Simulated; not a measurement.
The input, for the program:

```yaml
crystal:
  periodic: [false, false, false]
  atoms:
    - {symbol: B, position_ang: [0.000000, 0.000000, -0.524525]}
    - {symbol: N, position_ang: [0.000000, 0.000000, -1.923525]}
    - {symbol: N, position_ang: [0.000000, 0.000000, 0.727375]}
    - {symbol: H, position_ang: [0.000000, 0.000000, 1.720675]}
basis:
  gaussian: {orbitals: cc-pVDZ}
magnetization: {spin_polarized: true, initial_magnetization: 4}
hamiltonian: {xc: {name: PBE}}
correlation: {method: rpa, electrons: outside_noble_gas}
```

```sh
$ dft run in.yaml --threads 1 --pin off --events-out ev --progress --plain --max-ram 2393MiB
```

Log:

```
449 factors; integrals over basis functions are off by at most 1.2e-3 eV
mean field evaluation 1: about -3644.8808 eV, gradient 4.9e1 eV
mean field evaluation 2: about -3644.8765 eV, gradient 4.9e1 eV
mean field evaluation 4: about -3649.6522 eV, gradient 3.1e1 eV
mean field evaluation 8: about -3656.8615 eV, gradient 7.3e0 eV
mean field evaluation 16: about -3657.0131 eV, gradient 5.8e0 eV
mean field evaluation 32: about -3656.3547 eV, gradient 4.9e-3 eV
mean field evaluation 64: about -3656.6239 eV, gradient 2.8e-6 eV
mean field evaluation 96: about -3657.1904 eV, gradient 1.4e-2 eV
mean field evaluation 128: about -3656.6605 eV, gradient 9.0e-1 eV
mean field evaluation 160: about -3657.2470 eV, gradient 1.3e0 eV
mean field -3657.27658221 eV, -134.4024354050 hartree, gradient 1.6e-6 eV, S^2 6.010051; 9 other end points of the search recorded, 0 dependent functions left out
3 core orbitals not correlated: weight in the atoms' cores, before any rotation towards them, 1.000 or more for the frozen orbitals, at most 0.000 for the correlated occupied ones
reference -3641.23895109 eV, -133.8130633322 hartree; 9, 5 occupied and 35, 39 virtual orbitals, 449 factors
Total energy: -3656.25335627 eV, -134.3648325454 hartree
```

Ran on 1 thread of Arm Neoverse V2, shared host: 8.5 s wall, 0.16 GiB peak host memory.
